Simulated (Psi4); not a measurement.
**H2O3 (trioxidane): r2SCAN/cc-pVTZ**

What is the energy change on altering one bond length of H2O3 (trioxidane) at r2SCAN/cc-pVTZ? 

The results are computed with Psi4 1.11.

## Step 1: The structure to begin with

The species is H2O3 (5 atoms), meant as a singlet with charge 0. As SMILES, `OOO`. Geometry: relaxed at PBE0-D4/def2-TZVP. This is one conformer, not always the lowest.

Bond lengths: O1–O2 1.402 Å, O2–O3 1.402 Å, O1–H4 0.969 Å, O3–H5 0.969 Å. Angles: O1–O2–O3 107.8°, O2–O1–H4 102.4°, O2–O3–H5 102.4°.

## Step 2: A single-point energy at r2SCAN/cc-pVTZ

calc.py

```python
import psi4

psi4.set_memory(2200000000)
psi4.set_num_threads(1)
psi4.set_output_file('run.log', False)

molecule = psi4.geometry("""
0 1
O     -0.34228609     2.05791175    -0.50293171
O      1.19345653    -0.08450855    -0.77490109
O      0.11589690    -2.04188687     0.64989571
H     -1.67866261     1.74038107    -1.71279107
H      0.71155747    -1.67189739     2.34070926
units au
symmetry c1
no_reorient
no_com
""")

psi4.set_options({
    'basis': 'cc-pVTZ',
    'puream': True,
    'e_convergence': 1e-09,
    'd_convergence': 1e-08,
    'scf_type': 'pk',
    'dft_radial_points': 99,
    'dft_spherical_points': 590,
})

e_tot, wfn = psi4.energy('R2SCAN', molecule=molecule, return_wfn=True)
psi4.oeprop(wfn, 'MAYER_INDICES', 'LOWDIN_CHARGES', 'MULLIKEN_CHARGES', title='R2SCAN')
print(f'total energy {e_tot:.8f} hartree = {e_tot * 27.211386:.5f} eV')
```

The run is started by

```
$ python calc.py
```

run.log, shortened:

```text
[...]
  Running in c1 symmetry.
[...]
  Nuclear repulsion =   80.017886940147577
[...]
  Multiplicity = 1
[...]
  Nalpha       = 13
  Nbeta        = 13
[...]
    Number of basis functions: 118
[...]
   @RKS iter   1:  -226.54665626585711   -3.37507e-01   5.40399e-03 DIIS/ADIIS
[...]
   @RKS iter  11:  -226.67778919969180   -7.84439e-12   2.62362e-09 DIIS
[...]
    Orbital Energies [Eh]
    ---------------------
    Doubly Occupied:
       1A    -19.075630     2A    -19.021933     3A    -19.021931
       4A     -1.160078     5A     -1.000334     6A     -0.803135
       7A     -0.560227     8A     -0.464022     9A     -0.455503
      10A     -0.411465    11A     -0.293796    12A     -0.283234
      13A     -0.253643
[...]
  @RKS Final Energy:  -226.67778919969180
   => Energetics <=
    Nuclear Repulsion Energy =             80.0178869401475765
    One-Electron Energy =                -470.7477295885249760
    Two-Electron Energy =                 190.3424289378006051
    DFT Exchange-Correlation Energy =     -26.2903754891150427
    Empirical Dispersion Energy =           0.0000000000000000
    VV10 Nonlocal Energy =                  0.0000000000000000
    Total Energy =                       -226.6777891996918015
[...]
 Multipole Moments:
 ------------------------------------------------------------------------------------
     Multipole            Electronic (a.u.)      Nuclear  (a.u.)        Total (a.u.)
 ------------------------------------------------------------------------------------
 L = 1.  Multiply by 2.5417464519 to convert [e a0] to [Debye]
 Dipole X            :         -7.0983019            6.7694336           -0.3288683
 Dipole Y            :          0.5026803           -0.4793857            0.0232946
 Dipole Z            :          4.6091061           -4.3955785            0.2135276
 Magnitude           :                                                    0.3927990
[...]
  Mulliken Charges: (a.u.)
   Center  Symbol    Alpha    Beta     Spin     Total
       1     O     4.10574  4.10574  0.00000 -0.21147
       2     O     4.02429  4.02429  0.00000 -0.04858
       3     O     4.10574  4.10574  0.00000 -0.21148
       4     H     0.38212  0.38212  0.00000  0.23576
       5     H     0.38212  0.38212  0.00000  0.23577
   Total alpha = 13.00000, Total beta = 13.00000, Total charge = -0.00000
  Lowdin Charges: (a.u.)
   Center  Symbol    Alpha    Beta     Spin     Total
       1     O     3.89717  3.89717  0.00000  0.20566
[...]
```

The script printed:

```text
total energy -226.67778920 hartree = -6168.21682 eV
```

It took 26 s on 1 thread of AMD EPYC 9B45 (Zen 5), shared host; peak memory 0.71 GiB.

## Step 3: The distorted shape: energy and forces at r2SCAN/cc-pVTZ

input.inp

```
memory 2200 mb

molecule {
  0 1
  O     -0.095584     1.244393    -0.379252
  O      0.717096     0.110673    -0.523172
  O      0.061330    -1.080520     0.343910
  H     -0.802764     1.076363    -1.019482
  H      0.376540    -0.884730     1.238650
  units angstrom
  symmetry c1
}

set globals {
  basis                cc-pVTZ
  puream               true
  e_convergence        1e-09
  d_convergence        1e-08
  scf_type             pk
  dft_radial_points    99
  dft_spherical_points 590
}

e, wfn = gradient("r2scan", return_wfn=True)
oeprop(wfn, "WIBERG_LOWDIN_INDICES", "MAYER_INDICES", "DIPOLE", title="R2SCAN")
print_variables()
```

The run is started by

```
$ psi4 -n 1 input.inp input.out
```

input.out, shortened:

```text
[...]
  Running in c1 symmetry.
[...]
  Nuclear repulsion =   75.398031100954853
[...]
  Multiplicity = 1
[...]
  Nalpha       = 13
  Nbeta        = 13
[...]
    Number of basis functions: 118
[...]
   @RKS iter   1:  -226.51799343299064   -5.17567e-01   5.72581e-03 DIIS/ADIIS
[...]
   @RKS iter  12:  -226.66922246978922   -7.67386e-13   1.20780e-09 DIIS
[...]
    Orbital Energies [Eh]
    ---------------------
    Doubly Occupied:
       1A    -19.083031     2A    -19.045200     3A    -19.007518
       4A     -1.125633     5A     -0.970649     6A     -0.823103
       7A     -0.535419     8A     -0.454773     9A     -0.440949
      10A     -0.404534    11A     -0.298746    12A     -0.281455
      13A     -0.266811
[...]
  @RKS Final Energy:  -226.66922246978922
   => Energetics <=
    Nuclear Repulsion Energy =             75.3980311009548529
    One-Electron Energy =                -461.6798163751403763
    Two-Electron Energy =                 185.8109850791628048
    DFT Exchange-Correlation Energy =     -26.1984222747665321
    Empirical Dispersion Energy =           0.0000000000000000
    VV10 Nonlocal Energy =                  0.0000000000000000
    Total Energy =                       -226.6692224697892186
[...]
  -Total Gradient:
     Atom            X                  Y                   Z
    ------   -----------------  -----------------  -----------------
       1       -0.008155070200     0.008586185622    -0.002150566418
       2        0.022243472384     0.022663629653    -0.029593390476
       3       -0.010150701662    -0.024937325143     0.027497136505
       4        0.001523065034     0.001703642474     0.002028093167
       5       -0.005338606434    -0.008090387747     0.002119477859
[...]
 Multipole Moments:
 ------------------------------------------------------------------------------------
     Multipole            Electronic (a.u.)      Nuclear  (a.u.)        Total (a.u.)
 ------------------------------------------------------------------------------------
 L = 1.  Multiply by 2.5417464519 to convert [e a0] to [Debye]
 Dipole X            :          0.4263435           -0.7927665           -0.3664229
 Dipole Y            :          0.2231719            0.0077368            0.2309087
 Dipole Z            :         -0.3978724            0.5319970            0.1341246
 Magnitude           :                                                    0.4534027
[...]
```

It took 35 s on 1 thread of AMD EPYC 9B45 (Zen 5), shared host; peak memory 0.7 GiB.

## Step 4: Summary of results

At r2SCAN/cc-pVTZ:

| quantity | value |
| --- | --- |
| first shape: total energy | -226.67779 Eh |
| first shape: dipole moment | 1.00 D |
| first shape: HOMO energy | -6.90 eV |
| first shape: LUMO energy | -0.46 eV |
| first shape: HOMO–LUMO gap | 6.45 eV |
| distorted shape: total energy | -226.66922 Eh |
| distorted shape: dipole moment | 1.15 D |
| distorted shape: HOMO energy | -7.26 eV |
| distorted shape: LUMO energy | -2.98 eV |
| distorted shape: HOMO–LUMO gap | 4.29 eV |
| distorted shape: largest force on an atom | 2.232 eV/Å |
| energy change with the O2–O3 bond stretched from 1.402 to 1.613 Å | 0.233 eV |

In words: With the O2–O3 bond stretched from 1.402 to 1.613 Å the energy rises by 0.23 eV (22.5 kJ/mol). The first shape isn't relaxed at this level, so the change isn't measured from a minimum.
